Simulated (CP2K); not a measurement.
# MNDO run of C4H4F (SMILES [H]/[C]=C1/CC1F)

Aim: the energy difference between two shapes of C4H4F at MNDO, from 2 runs. 

The calculation is run with CP2K 2026.2.

2 further runs of the same task are left out: 2 set aside as unsound or not needed.

## (1) Starting point

C4H4F: 9 atoms, total charge 0, spin state doublet. As SMILES, `[H]/[C]=C1/CC1F`. Geometry: relaxed at GFN2-xTB.

Bond lengths: C1–C2 1.262 Å, C2–C3 1.483 Å, C2–C4 1.522 Å, C3–C4 1.495 Å, C4–F5 1.360 Å, C1–H6 1.059 Å, C3–H7 1.081 Å, C3–H8 1.081 Å, C4–H9 1.083 Å. Some angles: C1–C2–C3 150.1°, C1–C2–C4 150.2°, C3–C2–C4 59.6°, C2–C3–C4 61.5°, C2–C4–C3 58.9°, C2–C4–F5 118.1°, C3–C4–F5 118.6°, C2–C1–H6 144.1°, C2–C3–H7 116.7°, C2–C3–H8 118.5°.

## (2) A single-point energy at MNDO

File molecule.xyz:

```xyz
9

C     -0.672120     0.812850     1.572920
C     -0.195240     0.217140     0.568230
C      0.875860    -0.599100    -0.053310
C     -0.256190    -0.134450    -0.911530
F     -0.024170     0.855180    -1.814600
H     -1.468750     1.424350     1.910020
H      1.834360    -0.118730    -0.193700
H      0.931670    -1.650190     0.192750
H     -1.025420    -0.807040    -1.270790
```

File gas.inp:

```
&GLOBAL
    PROJECT gas
    RUN_TYPE ENERGY
    PRINT_LEVEL MEDIUM
&END GLOBAL
&FORCE_EVAL
    METHOD QUICKSTEP
    &DFT
        CHARGE 0
        MULTIPLICITY 2
        UNRESTRICTED_KOHN_SHAM T
        # Quickstep
        &QS
            METHOD MNDO
            EPS_DEFAULT 1.0E-10
            &SE
                &COULOMB
                    CUTOFF [angstrom] 50
                    RC_RANGE [angstrom] 0
                &END COULOMB
                &EXCHANGE
                    CUTOFF [angstrom] 50
                    RC_RANGE [angstrom] 0
                &END EXCHANGE
            &END SE
        &END QS
        # no periodic images
        &POISSON
            PERIODIC NONE
            POISSON_SOLVER ANALYTIC
        &END POISSON
        &SCF
            SCF_GUESS ATOMIC
            EPS_SCF 1.0E-07
            MAX_SCF 100
            ADDED_MOS 2
            &DIAGONALIZATION
                ALGORITHM STANDARD
            &END DIAGONALIZATION
            &MIXING
                METHOD DIRECT_P_MIXING
                ALPHA 0.4
            &END MIXING
        &END SCF
        # extra output
        &PRINT
            &MOMENTS
                PERIODIC F
                REFERENCE COM
                MAX_MOMENT 1
            &END MOMENTS
            &MO ON
                ENERGIES T
                OCCUPATION_NUMBERS T
                NDIGITS 6
                &EACH
                    QS_SCF 0
                &END EACH
                ADD_LAST NUMERIC
            &END MO
            &HIRSHFELD OFF
            &END HIRSHFELD
        &END PRINT
    &END DFT
    # atoms, cell and kinds
    &SUBSYS
        &CELL
            ABC [angstrom] 19.3 19.1 19.7
            PERIODIC NONE
        &END CELL
        &TOPOLOGY
            COORD_FILE_NAME molecule.xyz
            COORD_FILE_FORMAT XYZ
            &CENTER_COORDINATES
            &END CENTER_COORDINATES
        &END TOPOLOGY
    &END SUBSYS
&END FORCE_EVAL
```

On the command line:

```
$ OMP_NUM_THREADS=1 cp2k.psmp -i gas.inp -o gas.out
```

The program printed, shortened:

```text
CP2K| version string:                                       CP2K version 2026.2
[...]
 GLOBAL| Method name                                                        CP2K
[...]
 GLOBAL| Run type                                                         ENERGY
[...]
                             - Atoms:                                          9
[...]
                             - Spherical basis functions:                     24
[...]
 Number of electrons:                                                         14
[...]
     1 P_Mix/Diag. 0.40E+00    0.0     0.39336761       -30.8803927079 -3.09E+01
[...]
    27 DIIS/Diag.  0.86E-07    0.0     0.00000008       -38.3661504579 -4.19E-13
  *** SCF run converged in    27 steps ***
  Core-core repulsion energy [eV]:                           1912.64149994013201
  Core Hamiltonian energy [eV]:                             -1681.01938480194985
  Two-electron integral energy [eV]:                        -2551.23632469401809
  Electronic energy [eV]:                                   -2956.63754714895867
  Total energy [eV]:                                        -1043.99604720882689
  Atomic reference energy [eV]:                              1045.80984712982399
  Heat of formation [kcal/mol]:                                41.82722314960872
[...]
 SE_DIPOLE| Moment [Debye]          0.59328283       1.20171472      -0.98621621
 SE_DIPOLE| Derivative [a.u.]       0.00000000       0.00000000       0.00000000
 ENERGY| Total FORCE_EVAL ( QS ) energy [hartree]            -38.366150457918998
[...]
```

Wall time 0.53 s (1 thread of Arm Neoverse N1, shared host); peak memory 0.14 GiB.

## (3) The distorted shape, same level

Edit molecule.xyz of step 2 so:

```diff
@@ -4,3 +4,3 @@
 C     -0.195240     0.217140     0.568230
-C      0.875860    -0.599100    -0.053310
+C      0.762666    -0.552640    -0.139123
 C     -0.256190    -0.134450    -0.911530
```

File molecule.inp:

```
&GLOBAL
   PROJECT molecule
   RUN_TYPE ENERGY
   PRINT_LEVEL MEDIUM
&END GLOBAL

&FORCE_EVAL
   METHOD QS
   &DFT
      MULTIPLICITY 2
      UKS T
      &QS
         METHOD MNDO
         EPS_DEFAULT 1.0E-10
         &SE
            &COULOMB
               CUTOFF [angstrom] 50
               RC_RANGE [angstrom] 0
            &END COULOMB
            &EXCHANGE
               CUTOFF [angstrom] 50
               RC_RANGE [angstrom] 0
            &END EXCHANGE
         &END SE
      &END QS
      # cluster boundary conditions
      &POISSON
         PERIODIC NONE
         POISSON_SOLVER ANALYTIC
      &END POISSON
      # SCF settings
      &SCF
         SCF_GUESS ATOMIC
         EPS_SCF 1.0E-07
         MAX_SCF 100
         ADDED_MOS 2
         &DIAGONALIZATION
            ALGORITHM STANDARD
         &END DIAGONALIZATION
         &MIXING
            METHOD DIRECT_P_MIXING
            ALPHA 0.4
         &END MIXING
      &END SCF
      &PRINT
         &MOMENTS
            PERIODIC F
            REFERENCE COM
            MAX_MOMENT 1
         &END MOMENTS
         &MO ON
            ENERGIES T
            OCCUPATION_NUMBERS T
            NDIGITS 6
            &EACH
               QS_SCF 0
            &END EACH
            ADD_LAST NUMERIC
         &END MO
         &HIRSHFELD OFF
         &END HIRSHFELD
      &END PRINT
   &END DFT
   # structure
   &SUBSYS
      &CELL
         ABC 19.3 19.1 19.7
         PERIODIC NONE
      &END CELL
      &TOPOLOGY
         COORD_FILE_NAME molecule.xyz
         COORD_FILE_FORMAT XYZ
         &CENTER_COORDINATES
         &END CENTER_COORDINATES
      &END TOPOLOGY
   &END SUBSYS
&END FORCE_EVAL
```

On the command line:

```
$ OMP_NUM_THREADS=1 cp2k.psmp -i molecule.inp -o molecule.out
```

The program printed, shortened:

```text
CP2K| version string:                                       CP2K version 2026.2
[...]
 GLOBAL| Method name                                                        CP2K
[...]
 GLOBAL| Run type                                                         ENERGY
[...]
                             - Atoms:                                          9
[...]
                             - Spherical basis functions:                     24
[...]
 Number of electrons:                                                         14
[...]
     1 P_Mix/Diag. 0.40E+00    0.0     0.39713195       -30.7978167434 -3.08E+01
[...]
    27 DIIS/Diag.  0.82E-07    0.0     0.00000009       -38.3254007201 -2.84E-13
  *** SCF run converged in    27 steps ***
  Core-core repulsion energy [eV]:                           1933.19035941900665
  Core Hamiltonian energy [eV]:                             -1682.18549926632750
  Two-electron integral energy [eV]:                        -2587.78410120597573
  Electronic energy [eV]:                                   -2976.07754986931513
  Total energy [eV]:                                        -1042.88719045030894
  Atomic reference energy [eV]:                              1045.80984712982399
  Heat of formation [kcal/mol]:                                67.39806949411344
[...]
 SE_DIPOLE| Moment [Debye]          0.59030897       1.20472063      -0.91786811
 SE_DIPOLE| Derivative [a.u.]       0.00000000       0.00000000       0.00000000
 ENERGY| Total FORCE_EVAL ( QS ) energy [hartree]            -38.325400720075329
[...]
```

It took 0.52 s on 1 thread of Arm Neoverse N1, shared host; peak memory 0.14 GiB.

## (4) Summary of results

Level: MNDO.

| quantity | value |
| --- | --- |
| first shape: total energy | -38.36615 Eh |
| first shape: dipole moment | 1.66 D |
| first shape: HOMO energy (highest over α and β) | -9.56 eV |
| first shape: LUMO energy (lowest over α and β) | 0.20 eV |
| first shape: heat of formation | 41.8 kcal/mol |
| distorted shape: total energy | -38.32540 Eh |
| distorted shape: dipole moment | 1.63 D |
| distorted shape: HOMO energy (highest over α and β) | -9.44 eV |
| distorted shape: LUMO energy (lowest over α and β) | 0.23 eV |
| distorted shape: heat of formation | 67.4 kcal/mol |
| energy change with the atoms displaced | 1.109 eV |

With the atoms displaced the energy rises by 1.11 eV (26 kcal/mol). The first shape isn't relaxed at this level, so the change isn't measured from a minimum.
